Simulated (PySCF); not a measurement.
# CH₅NSi: NMR shifts at several levels of theory, part 2 of 2

PySCF 2.14.0. Atoms count from 0. Earlier steps stand in the parts before.

## (10) NMR shieldings: KT3/pcSseg-2

What the job is given:

```
{"job": {"kind": "nmr", "xc": "KT3", "basis": "pcSseg-2", "pop": false}, "charge": 0, "multiplicity": 1}
C      1.531166    -0.063050     0.005319
N      0.472305    -0.406723     0.598448
Si    -1.153020    -0.009318     0.065794
H      1.565626     0.533945    -0.933169
H      2.519777    -0.352662     0.409615
H     -1.813718     0.773409     1.149028
H     -1.895416    -1.285127    -0.142021
H     -1.164719     0.789399    -1.207412
```

With the program's defaults for keys left out, this is: GIAO KT3/pcSseg-2 NMR shielding, non-relativistic, gas phase.

Standard output:

```text
coarse grid: 6872 points
cycle   1  E = -389.0925475841  dE =  4.492e-02  |g| = 4.454e-01  |ddm| = 1.926e+00
cycle   2  E = -388.8470987219  dE =  2.454e-01  |g| = 1.066e+00  |ddm| = 1.796e+00
cycle   3  E = -389.1365976319  dE = -2.895e-01  |g| = 1.327e-01  |ddm| = 1.463e+00
cycle   4  E = -389.1402962065  dE = -3.699e-03  |g| = 5.715e-02  |ddm| = 1.146e-01
cycle   5  E = -389.1411807217  dE = -8.845e-04  |g| = 8.066e-03  |ddm| = 5.666e-02
cycle   6  E = -389.1412023325  dE = -2.161e-05  |g| = 1.349e-03  |ddm| = 1.035e-02
cycle   7  E = -389.1412029285  dE = -5.960e-07  |g| = 2.903e-04  |ddm| = 1.706e-03
final grid: 60992 points
cycle   8  E = -389.1575707345  dE = -1.665e-04  |g| = 1.082e-02  |ddm| = 6.382e-02
cycle   9  E = -389.1575715186  dE = -7.841e-07  |g| = 6.599e-03  |ddm| = 7.612e-03
cycle  10  E = -389.1575750959  dE = -3.577e-06  |g| = 2.678e-03  |ddm| = 6.828e-03
cycle  11  E = -389.1575767133  dE = -1.617e-06  |g| = 7.977e-04  |ddm| = 2.846e-03
cycle  12  E = -389.1575768580  dE = -1.447e-07  |g| = 2.569e-04  |ddm| = 6.453e-04
cycle  13  E = -389.1575768738  dE = -1.585e-08  |g| = 5.504e-05  |ddm| = 1.785e-04
cycle  14  E = -389.1575768748  dE = -9.810e-10  |g| = 4.615e-06  |ddm| = 6.292e-05
converged SCF energy = -389.1575768748

GIAO shielding tensors (ppm)
atom      isotropic    diamagn.    paramagn.     s11        s22        s33       span
  0 C       14.403     250.785    -236.382    -76.443      6.315    113.337    189.779
  1 N     -121.210     323.047    -444.257   -479.972   -158.633    274.975    754.947
  2 Si     403.459     880.306    -476.847    344.238    396.902    469.238    125.000
  3 H       22.678      30.636      -7.957     20.885     22.401     24.748      3.863
  4 H       22.858      28.253      -5.395     22.002     22.956     23.615      1.612
  5 H       26.485      29.022      -2.536     24.546     25.187     29.723      5.176
  6 H       26.478      29.010      -2.532     24.527     25.195     29.711      5.184
  7 H       26.771      29.729      -2.958     24.856     25.055     30.401      5.545
```

It took 14 s on 1 thread of Arm Neoverse V1, shared host; peak memory 0.69 GiB.

This run: δ C0 166.9, N1 379.9, Si2 -45.2, H3 8.68, H4 8.50 ppm.

## (11) Nuclear shieldings: B97-D/pcSseg-2

Same as in step 10 but for these lines:

```diff
@@ -1,2 +1,2 @@
-{"job": {"kind": "nmr", "xc": "KT3", "basis": "pcSseg-2", "pop": false}, "charge": 0, "multiplicity": 1}
+{"job": {"kind": "nmr", "xc": "B97-D", "basis": "pcSseg-2", "pop": false}, "charge": 0, "multiplicity": 1}
 C      1.531166    -0.063050     0.005319
```

Method: GIAO B97-D/pcSseg-2 NMR shielding, non-relativistic, gas phase.

Standard output:

```text
coarse grid: 6872 points
cycle   1  E = -385.2681075326  dE =  3.487e-02  |g| = 4.470e-01  |ddm| = 1.981e+00
cycle   2  E = -385.0269875389  dE =  2.411e-01  |g| = 1.073e+00  |ddm| = 1.647e+00
cycle   3  E = -385.3101181245  dE = -2.831e-01  |g| = 1.461e-01  |ddm| = 1.340e+00
cycle   4  E = -385.3146731424  dE = -4.555e-03  |g| = 5.575e-02  |ddm| = 1.144e-01
cycle   5  E = -385.3155149143  dE = -8.418e-04  |g| = 8.681e-03  |ddm| = 5.453e-02
cycle   6  E = -385.3155410754  dE = -2.616e-05  |g| = 1.125e-03  |ddm| = 1.050e-02
cycle   7  E = -385.3155414236  dE = -3.482e-07  |g| = 2.628e-04  |ddm| = 1.299e-03
final grid: 60992 points
cycle   8  E = -385.3183164314  dE = -6.321e-05  |g| = 6.809e-03  |ddm| = 3.888e-02
cycle   9  E = -385.3182973788  dE =  1.905e-05  |g| = 1.062e-02  |ddm| = 1.288e-02
cycle  10  E = -385.3183189938  dE = -2.161e-05  |g| = 4.237e-03  |ddm| = 1.067e-02
cycle  11  E = -385.3183226698  dE = -3.676e-06  |g| = 1.180e-03  |ddm| = 2.619e-03
cycle  12  E = -385.3183230441  dE = -3.743e-07  |g| = 7.424e-05  |ddm| = 8.992e-04
cycle  13  E = -385.3183230456  dE = -1.430e-09  |g| = 3.915e-05  |ddm| = 1.151e-04
cycle  14  E = -385.3183230460  dE = -3.963e-10  |g| = 2.789e-06  |ddm| = 4.102e-05
converged SCF energy = -385.3183230460

GIAO shielding tensors (ppm)
atom      isotropic    diamagn.    paramagn.     s11        s22        s33       span
  0 C        5.109     251.145    -246.036    -87.702     -7.836    110.865    198.567
  1 N     -139.453     324.117    -463.569   -519.310   -175.333    276.285    795.595
  2 Si     384.592     878.970    -494.378    323.037    379.391    451.347    128.309
  3 H       22.502      30.441      -7.939     20.843     22.442     24.220      3.377
  4 H       22.740      28.497      -5.756     22.022     22.818     23.381      1.359
  5 H       26.440      29.005      -2.566     24.531     25.193     29.595      5.064
  6 H       26.431      28.996      -2.565     24.509     25.202     29.582      5.073
  7 H       26.737      29.656      -2.919     24.861     25.008     30.341      5.480
```

Wall time 14 s (1 thread of Arm Neoverse V1, shared host); peak memory 0.69 GiB.

Key values: δ C0 173.9, N1 397.4, Si2 -48.0, H3 8.89, H4 8.66 ppm.

## (12) Shielding tensors: B3LYP/pcSseg-2

Same as in step 11 but for these lines:

```diff
@@ -1,2 +1,2 @@
-{"job": {"kind": "nmr", "xc": "B97-D", "basis": "pcSseg-2", "pop": false}, "charge": 0, "multiplicity": 1}
+{"job": {"kind": "nmr", "xc": "B3LYP", "basis": "pcSseg-2", "pop": false}, "charge": 0, "multiplicity": 1}
 C      1.531166    -0.063050     0.005319
```

With the program's defaults for keys left out, this is: GIAO B3LYP/pcSseg-2 NMR shielding, non-relativistic, gas phase.

Standard output:

```text
coarse grid: 6872 points
cycle   1  E = -385.3737838115  dE =  3.341e-02  |g| = 4.126e-01  |ddm| = 1.946e+00
cycle   2  E = -385.2625204517  dE =  1.113e-01  |g| = 8.043e-01  |ddm| = 1.023e+00
cycle   3  E = -385.4103490676  dE = -1.478e-01  |g| = 7.851e-02  |ddm| = 7.382e-01
cycle   4  E = -385.4114741448  dE = -1.125e-03  |g| = 3.200e-02  |ddm| = 6.196e-02
cycle   5  E = -385.4117269787  dE = -2.528e-04  |g| = 5.437e-03  |ddm| = 2.705e-02
cycle   6  E = -385.4117337975  dE = -6.819e-06  |g| = 7.151e-04  |ddm| = 4.497e-03
final grid: 60992 points
cycle   7  E = -385.4202874433  dE = -2.023e-05  |g| = 3.417e-03  |ddm| = 1.528e-02
cycle   8  E = -385.4202854439  dE =  1.999e-06  |g| = 4.433e-03  |ddm| = 6.228e-03
cycle   9  E = -385.4202898818  dE = -4.438e-06  |g| = 1.111e-03  |ddm| = 3.953e-03
cycle  10  E = -385.4202901221  dE = -2.403e-07  |g| = 2.615e-04  |ddm| = 6.857e-04
cycle  11  E = -385.4202901377  dE = -1.559e-08  |g| = 6.174e-05  |ddm| = 1.924e-04
cycle  12  E = -385.4202901385  dE = -8.553e-10  |g| = 5.779e-06  |ddm| = 5.467e-05
converged SCF energy = -385.4202901385

GIAO shielding tensors (ppm)
atom      isotropic    diamagn.    paramagn.     s11        s22        s33       span
  0 C       -0.305     248.985    -249.290   -101.799    -11.929    112.812    214.611
  1 N     -164.082     323.871    -487.953   -573.045   -199.372    280.172    853.217
  2 Si     373.300     877.549    -504.249    310.617    368.224    441.058    130.441
  3 H       22.628      30.441      -7.813     20.838     22.542     24.504      3.666
  4 H       22.785      28.680      -5.895     22.019     22.702     23.633      1.614
  5 H       26.453      28.800      -2.348     24.524     25.129     29.705      5.181
  6 H       26.443      28.793      -2.349     24.501     25.137     29.691      5.190
  7 H       26.779      29.410      -2.631     24.951     25.003     30.384      5.433
```

It took 8.9 s on 1 thread of Arm Neoverse V1, shared host; peak memory 0.85 GiB.

This run: δ C0 179.5, N1 422.6, Si2 -48.7, H3 8.76, H4 8.60 ppm.

## (13) Comparing the runs: NMR shifts

Shifts (ppm), means over like atoms, with basis size and wall time:

```csv
run,C0,H4,H3,H5,N1,Si2,functions,time
HF/pcSseg-2,175.0,8.30,8.20,4.53,412.6,-44.2,185,4.5 s
LDA/pcSseg-2,190.4,8.94,9.18,5.26,443.5,-45.5,185,11 s
PBE/pcSseg-2,180.8,8.80,9.01,5.04,417.5,-46.5,185,13 s
BLYP/pcSseg-2,178.0,8.68,8.94,4.93,420.2,-51.7,185,13 s
BP86/pcSseg-2,180.0,8.76,8.99,5.02,412.8,-46.9,185,13 s
OPBE/pcSseg-2,176.2,8.86,8.99,4.97,393.7,-41.1,185,13 s
KT2/pcSseg-2,169.5,8.48,8.69,4.97,385.7,-44.9,185,14 s
KT3/pcSseg-2,166.9,8.50,8.68,4.78,379.9,-45.2,185,14 s
B97-D/pcSseg-2,173.9,8.66,8.89,4.86,397.4,-48.0,185,14 s
B3LYP/pcSseg-2,179.5,8.60,8.76,4.83,422.6,-48.7,185,8.9 s
```

## (14) What came out

What follows sums up all 2 parts.

| quantity | value |
| --- | --- |
| point group | Cs |
| rotational constants (main isotopes) | 41.60, 5.75, 5.38 GHz |
| ¹³C shifts against TMS (HF/pcSseg-2) | 175.0 ppm |
| ¹H shifts against TMS (HF/pcSseg-2, means over atoms taken as alike) | 8.30, 8.20, 4.53 ppm |
| ¹⁵N shifts against NH3 (HF/pcSseg-2) | 412.6 ppm |
| ²⁹Si shifts against TMS (HF/pcSseg-2) | -44.2 ppm |
| range of the shift of N1 | 379.9 to 443.5 ppm |

In words: Single values in the summary come from the first sound run of each kind (HF/pcSseg-2), which need not be the best level. The start of the PBE0/def2-SVP relaxation was shaken at random by about 0.01 Å, so part of the energy gained, and of the first lengths quoted, undoes that. Over 7 steps the energy fell by 0.167 eV; of the close pairs, C0–H4 changed most, 1.056 to 1.107 Å. At HF/pcSseg-2: The widest tensor belongs to N1: span 865 ppm, with a paramagnetic part of -478 ppm. Across the 10 runs the shift of N1 moves most, between 379.9 (KT3/pcSseg-2) and 443.5 ppm (LDA/pcSseg-2).
